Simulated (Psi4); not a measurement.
# CCSD(T)/def2-SVP run of CH8Si2 (SMILES [SiH3]C[SiH3])

Aim: the energy change on altering one bond length of CH8Si2 at CCSD(T)/def2-SVP, from 2 runs. 

Program for the calculation: Psi4 1.11.

5 further runs of the same task are left out: 4 that didn't finish, 1 set aside as unsound or not needed.

## 1. The molecule

CH8Si2: 11 atoms, total charge 0, spin state singlet. SMILES: `[SiH3]C[SiH3]`. The coordinates come from a PBE0-D4/def2-TZVP relaxation.

Bond lengths: Si1–C2 1.872 Å, C2–Si3 1.872 Å, Si1–H4 1.488 Å, Si1–H5 1.487 Å, Si1–H6 1.487 Å, C2–H7 1.095 Å, C2–H8 1.095 Å, Si3–H9 1.487 Å, Si3–H10 1.487 Å, Si3–H11 1.488 Å. Some angles: Si1–C2–Si3 114.4°, Si1–C2–H7 108.8°, Si1–C2–H8 108.8°, Si3–C2–H7 108.8°, Si3–C2–H8 108.8°, C2–Si1–H4 111.1°, C2–Si1–H5 110.2°, C2–Si1–H6 110.2°, C2–Si3–H9 110.2°, C2–Si3–H10 110.2°.

## 2. The energy at CCSD(T)/def2-SVP

ch8si2.py reads:

```python
import psi4

psi4.set_memory(2200000000)
psi4.set_num_threads(1)
psi4.core.set_output_file('ch8si2.out', False)

m = psi4.geometry("""
0 1
Si    -1.158980     1.034720    -0.344660
C     -0.286340    -0.621440    -0.365590
Si     1.335180    -0.652340     0.569590
H     -2.435800     0.976800    -1.106490
H     -0.293510     2.078920    -0.955560
H     -1.463790     1.436810     1.054620
H     -0.954100    -1.377620     0.060730
H     -0.099440    -0.908830    -1.405770
H      1.110650    -0.304370     1.998260
H      2.282060     0.336720    -0.011600
H      1.964060    -1.999380     0.506460
units angstrom
symmetry c1
no_reorient
no_com
""")

psi4.set_options({
    'basis': 'def2-SVP',
    'puream': True,
    'e_convergence': 1e-09,
    'd_convergence': 1e-08,
    'scf_type': 'pk',
    'num_frozen_docc': 11,
})

energy_value, wavefunction = psi4.energy("ccsd(t)", return_wfn=True)
print(f'ccsd(t) energy: {energy_value:.10f} Eh')
```

On the command line:

```sh
$ python ch8si2.py
```

ch8si2.out:

```text
[...]
  Running in c1 symmetry.
[...]
  Nuclear repulsion =  151.529950661497395
[...]
  Multiplicity = 1
[...]
  Nalpha       = 21
  Nbeta        = 21
[...]
    Number of basis functions: 90
[...]
   @RHF iter   1:  -620.09687807509999   -5.85615e-01   3.52584e-03 ADIIS/DIIS
[...]
   @RHF iter  10:  -620.17915456205583   -2.16005e-12   1.80424e-09 DIIS
[...]
    Orbital Energies [Eh]
    ---------------------
    Doubly Occupied:
       1A    -68.754740     2A    -68.754711     3A    -11.217287
       4A     -6.126112     5A     -6.126102     6A     -4.236355
       7A     -4.236347     8A     -4.236285     9A     -4.236279
      10A     -4.236206    11A     -4.236160    12A     -0.950785
      13A     -0.714700    14A     -0.692079    15A     -0.587515
      16A     -0.523806    17A     -0.484694    18A     -0.473912
      19A     -0.472629    20A     -0.456535    21A     -0.437074
[...]
  @RHF Final Energy:  -620.17915456205583
   => Energetics <=
    Nuclear Repulsion Energy =            151.5299506614973950
    One-Electron Energy =               -1159.0375807770096799
    Two-Electron Energy =                 387.3284755534564283
    Total Energy =                       -620.1791545620558281
[...]
 Multipole Moments:
 ------------------------------------------------------------------------------------
     Multipole            Electronic (a.u.)      Nuclear  (a.u.)        Total (a.u.)
 ------------------------------------------------------------------------------------
 L = 1.  Multiply by 2.5417464519 to convert [e a0] to [Debye]
 Dipole X            :         -1.7462270            1.6230669           -0.1231601
 Dipole Y            :         -3.7892611            3.5219393           -0.2673218
 Dipole Z            :         -2.2286114            2.0713855           -0.1572259
 Magnitude           :                                                    0.3336905
[...]
      * MP2 total energy                      = -620.534887200270759
[...]
      * CCSD total energy                     = -620.594635633625785
[...]
      * CCSD(T) total energy                  = -620.605263843357420
```

Standard output:

```text
ccsd(t) energy: -620.6052638434 Eh
```

It took 15 s on 1 thread of Intel Xeon 6975P-C (Granite Rapids), shared host; peak memory 0.58 GiB.

## 3. The distorted shape, same level

job.json reads:

```json
{
 "schema_name": "qcschema_input",
 "schema_version": 1,
 "molecule": {
  "schema_name": "qcschema_molecule",
  "schema_version": 2,
  "symbols": ["Si", "C", "Si", "H", "H", "H", "H", "H", "H", "H", "H"],
  "geometry": [-1.49895911, 1.04354834, -3.82435592, 0.1500915, -2.08614048, -3.86390789, 3.2143202, -2.14453302, -2.09667381, -3.91179922, 0.9340954, -5.26400597, 0.13654216, 3.01680036, -4.97878961, -2.7661622, 2.71517739, 1.99294297, -1.11179202, -3.51511358, -3.05827985, 0.50328131, -2.62922887, -5.82956321, 2.79002, -1.48696502, 0.60312121, 5.00366408, -0.27548049, -3.19496374, 4.40273117, -4.69006969, -2.21597222],
  "molecular_charge": 0,
  "molecular_multiplicity": 1,
  "fix_symmetry": "c1"
 },
 "driver": "energy",
 "model": {
  "method": "ccsd(t)",
  "basis": "def2-SVP"
 },
 "keywords": {
  "puream": true,
  "e_convergence": 1e-09,
  "d_convergence": 1e-08,
  "scf_type": "pk",
  "num_frozen_docc": 11
 }
}
```

On the command line:

```sh
$ psi4 --qcschema job.json -n 1 --memory 2200MB
```

stdout:

```text
[...]
  Running in c1 symmetry.
[...]
  Nuclear repulsion =  147.566941829163881
[...]
  Multiplicity = 1
[...]
  Nalpha       = 21
  Nbeta        = 21
[...]
    Number of basis functions: 90
[...]
   @RHF iter   1:  -619.89962594521410   -6.75319e-01   3.48624e-03 ADIIS/DIIS
[...]
   @RHF iter  11:  -619.98413428943627   -6.13909e-12   3.41640e-09 DIIS
[...]
    Orbital Energies [Eh]
    ---------------------
    Doubly Occupied:
       1A    -68.837293     2A    -68.767288     3A    -11.248318
       4A     -6.201870     5A     -6.138905     6A     -4.312149
       7A     -4.310895     8A     -4.310786     9A     -4.249118
      10A     -4.249062    11A     -4.248986    12A     -0.978278
      13A     -0.728083    14A     -0.702411    15A     -0.609807
      16A     -0.550941    17A     -0.512203    18A     -0.483905
      19A     -0.479240    20A     -0.463576    21A     -0.286034
[...]
  @RHF Final Energy:  -619.98413428943627
   => Energetics <=
    Nuclear Repulsion Energy =            147.5669418291638806
    One-Electron Energy =               -1149.7638542077786497
    Two-Electron Energy =                 382.2127780891785278
    Total Energy =                       -619.9841342894362697
[...]
 Multipole Moments:
 ------------------------------------------------------------------------------------
     Multipole            Electronic (a.u.)      Nuclear  (a.u.)        Total (a.u.)
 ------------------------------------------------------------------------------------
 L = 1.  Multiply by 2.5417464519 to convert [e a0] to [Debye]
 Dipole X            :          0.6752641           -0.3584429            0.3168211
 Dipole Y            :         -1.0957971            0.2910348           -0.8047623
 Dipole Z            :         -2.9000570            1.3397571           -1.5603000
 Magnitude           :                                                    1.7839714
[...]
      * MP2 total energy                      = -620.360452204295939
[...]
      * CCSD total energy                     = -620.447497418204080
[...]
      * CCSD(T) total energy                  = -620.468379671221101
[...]
```

The result, in JSON:

```text
{
 "driver": "energy",
 "model": {
  "method": "ccsd(t)",
  "basis": "def2-SVP"
 },
 "success": true,
 "return_result": -620.4683796712211,
 "properties": {
  "calcinfo_nbasis": 90,
  "calcinfo_nmo": 90,
  "calcinfo_nalpha": 21,
  "calcinfo_nbeta": 21,
  "calcinfo_natom": 11,
  "nuclear_repulsion_energy": 147.56694182916388,
  "return_energy": -620.4683796712211,
  "scf_one_electron_energy": -1149.7638542077786,
  "scf_two_electron_energy": 382.2127780891785,
  "scf_dipole_moment": [0.31682111792671774, -0.8047623001370394, -1.5602999696223303],
  "scf_total_energy": -619.9841342894363,
  "scf_iterations": 11,
  "mp2_same_spin_correlation_energy": -0.06254025248838158,
  "mp2_opposite_spin_correlation_energy": -0.3137776623730827,
  "mp2_singles_energy": -3.6192138900349357e-28,
  "mp2_doubles_energy": -0.37631791486146426,
  "mp2_correlation_energy": -0.37631791486146426,
  "mp2_total_energy": -620.3604522042959,
  "ccsd_same_spin_correlation_energy": -0.061362780441556464,
  "ccsd_opposite_spin_correlation_energy": -0.4020003483280369,
  "ccsd_singles_energy": 0.0,
  "ccsd_doubles_energy": -0.46336312876959335,
  "ccsd_correlation_energy": -0.4633631287695934,
  "ccsd_total_energy": -620.4474974182041,
  "ccsd_iterations": 17,
  "ccsd_prt_pr_correlation_energy": -0.48424538178665133,
  "ccsd_prt_pr_total_energy": -620.4683796712211
 }
}
```

It took 16 s on 1 thread of Intel Xeon 6975P-C (Granite Rapids), shared host; peak memory 0.58 GiB.

## 4. Summary of results

At CCSD(T)/def2-SVP, 11 core orbitals frozen:

| quantity | value |
| --- | --- |
| first shape: total energy | -620.60526 Eh |
| first shape: HOMO energy (Hartree–Fock orbitals) | -11.89 eV |
| first shape: LUMO energy (Hartree–Fock orbitals) | 3.84 eV |
| first shape: HOMO–LUMO gap (Hartree–Fock orbitals) | 15.73 eV |
| first shape: correlation energy (11 core orbitals frozen) | -426.1 mEh |
| first shape: (T) correction | -10.63 mEh |
| first shape: T1 diagnostic | 0.010 |
| distorted shape: total energy | -620.46838 Eh |
| distorted shape: HOMO energy (Hartree–Fock orbitals) | -7.78 eV |
| distorted shape: LUMO energy (Hartree–Fock orbitals) | -0.58 eV |
| distorted shape: HOMO–LUMO gap (Hartree–Fock orbitals) | 7.21 eV |
| distorted shape: correlation energy (11 core orbitals frozen) | -484.2 mEh |
| distorted shape: (T) correction | -20.88 mEh |
| distorted shape: T1 diagnostic | 0.041 |
| energy change with the Si1–H6 bond stretched from 1.487 to 3.272 Å | 3.725 eV |

What this shows: One bond (distorted shape) is far stretched, which a spin-restricted single reference describes badly; perturbation theory on it can break down and give far too much correlation. With the Si1–H6 bond stretched from 1.487 to 3.272 Å the energy rises by 3.72 eV (359 kJ/mol). The first shape isn't relaxed at this level, so the change isn't measured from a minimum. A restricted reference can't describe the breaking bond well at this length. The triples (first shape) make up 2.5 % of the correlation energy. The T1 diagnostic (distorted shape) of 0.041 is above the customary mark for such species, so a single reference may not serve. The triples (distorted shape) make up 4.3 % of the correlation energy.
